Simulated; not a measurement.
in.yaml

```yaml
crystal:
  periodic: [false, false, false]
  atoms:
    - {symbol: Ru, position_ang: [0.036019, -0.000999, 0.516884]}
    - {symbol: Si, position_ang: [-0.128855, 0.007375, -1.678925]}
    - {symbol: H, position_ang: [-0.052234, 1.197255, -2.533056]}
    - {symbol: H, position_ang: [0.030874, -1.302622, -2.514842]}
basis:
  gaussian: {orbitals: def2-SVP}
total_charge: 1
magnetization: {spin_polarized: true, initial_magnetization: 1}
correlation: {method: mp2, electrons: outside_noble_gas}
output: {forces: true}
```

```sh
$ dft run in.yaml --threads 1 --pin off --events-out ev --progress --plain --max-ram 2393MiB
```

**Question.** Roughly how long does this take on 1 thread of Arm Neoverse V1, shared host, and how much host memory?

**Answer.** 15 s wall and 0.13 GiB.

```
603 factors; integrals over basis functions are off by at most 1.1e-3 eV
mean field evaluation 1: about -10411.5201 eV, gradient 6.9e1 eV
mean field evaluation 2: about -10411.5639 eV, gradient 6.9e1 eV
mean field evaluation 4: about -10434.5935 eV, gradient 2.7e1 eV
mean field evaluation 8: about -10441.6706 eV, gradient 1.1e0 eV
mean field evaluation 16: about -10443.1991 eV, gradient 1.4e0 eV
mean field evaluation 32: about -10443.6944 eV, gradient 8.0e-2 eV
mean field evaluation 64: about -10443.6943 eV, gradient 1.8e-1 eV
mean field evaluation 96: about -10443.6900 eV, gradient 2.9e-1 eV
mean field evaluation 128: about -10443.6667 eV, gradient 2.0e0 eV
mean field evaluation 160: about -10443.6899 eV, gradient 5.1e-2 eV
mean field evaluation 192: about -10443.6943 eV, gradient 4.2e-3 eV
mean field evaluation 224: about -10443.6944 eV, gradient 5.5e-2 eV
mean field evaluation 256: about -10440.4364 eV, gradient 1.8e0 eV
mean field evaluation 288: about -10443.6942 eV, gradient 6.7e-2 eV
mean field evaluation 320: about -10441.8489 eV, gradient 2.7e-1 eV
mean field evaluation 352: about -10443.6775 eV, gradient 6.1e-2 eV
mean field -10443.69443434 eV, -383.7986914717 hartree, gradient 4.3e-9 eV, S^2 1.642952; 14 other end points of the search recorded, 0 dependent functions left out
9 core orbitals not correlated: weight in the atoms' cores, before any rotation towards them, 0.999 or more for the frozen orbitals, at most 0.000 for the correlated occupied ones
reference -10443.69443434 eV, -383.7986914717 hartree; 7, 6 occupied and 43, 44 virtual orbitals, 603 factors
second order -6.40141919 eV of doubles, -0.00000000 eV of singles
the calculation of the forces begins
Total energy: -10450.09585353 eV, -384.0339392879 hartree
Atom 0 at     0.036019    -0.000999     0.516884 Å, force    -0.160702     0.022073     0.322792 eV/Å
Atom 1 at    -0.128855     0.007375    -1.678925 Å, force     0.734209    -1.340022    -0.687007 eV/Å
Atom 2 at    -0.052234     1.197255    -2.533056 Å, force    -0.219349     0.118655    -0.230238 eV/Å
Atom 3 at     0.030874    -1.302622    -2.514842 Å, force    -0.354158     1.199294     0.594453 eV/Å
Dipole moment:    -0.023453     0.013787    -0.020993 e Å
```

Forces (eV/Å):
```
Ru  -0.161  0.022  0.323
Si   0.734 -1.340 -0.687
H   -0.219  0.119 -0.230
H   -0.354  1.199  0.594
```
